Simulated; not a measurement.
Input for the program: R-PBE0/def2-TZVPPD on CH4O (SMILES CO) with ghost functions, monomers drawn apart or pushed together. Files ending in .json are basis or fitting sets from the Basis Set Exchange.

Input:
```yaml
crystal:
  periodic: [false, false, false]
  atoms:
    - {symbol: C, position_ang: [0.68555280, 0.34947682, -0.35468244]}
    - {symbol: O, position_ang: [-0.66137539, 0.20278017, 0.07652935]}
    - {symbol: H, position_ang: [1.37289390, -0.28147864, 0.21926857]}
    - {symbol: H, position_ang: [0.95632513, 1.39133564, -0.19042839]}
    - {symbol: H, position_ang: [0.80217985, 0.12518401, -1.42035025]}
    - {symbol: H, position_ang: [-0.93646698, -0.70741956, -0.07222238]}
basis:
  gaussian:
    orbitals: def2-TZVPPD.json
    ghost_atoms:
      - {symbol: H, position_ang: [-0.24017501, -0.39814843, 3.54381405]}
      - {symbol: H, position_ang: [0.02932696, -0.63760292, 4.19708450]}
hamiltonian:
  xc: {name: PBE0}
scf: {lower_state_search: off}
```

Program output:

```
WARN dft: RAYON_NUM_THREADS=1 ignored (pool sized by the plan → 1); use --threads N
Functional definition: PBE0
these checks for a lower state are left out or cut short: stability, starts, cluster_reference, orbital_swaps, neighbouring_geometries, increment
integrals: 0.04 GiB planned
698 factors; their error is unknown
mean field: 0.58 GiB planned
mean field evaluation 1: about -3142.3445 eV, gradient 4.8e1 eV
mean field evaluation 2: about -3138.3110 eV, gradient 6.8e1 eV
mean field evaluation 4: about -3146.7574 eV, gradient 2.5e0 eV
mean field evaluation 8: about -3146.7641 eV, gradient 3.4e-2 eV
mean field -3146.76414508 eV, -115.6414493784 hartree, gradient 3.1e-6 eV, S^2 0.000000; 0 other end points of the search recorded, 0 dependent functions left out
reference -3146.76417527 eV, -115.6414504878 hartree; 9, 9 occupied and 170, 170 virtual orbitals, 698 factors
Total energy: -3146.76417527 eV, -115.6414504878 hartree
Checks for a lower state left out: stability, starts, cluster_reference, orbital_swaps, neighbouring_geometries, increment
```

The calculation finished and met its thresholds.

Cost: about 1.3 core-seconds (a rough figure).
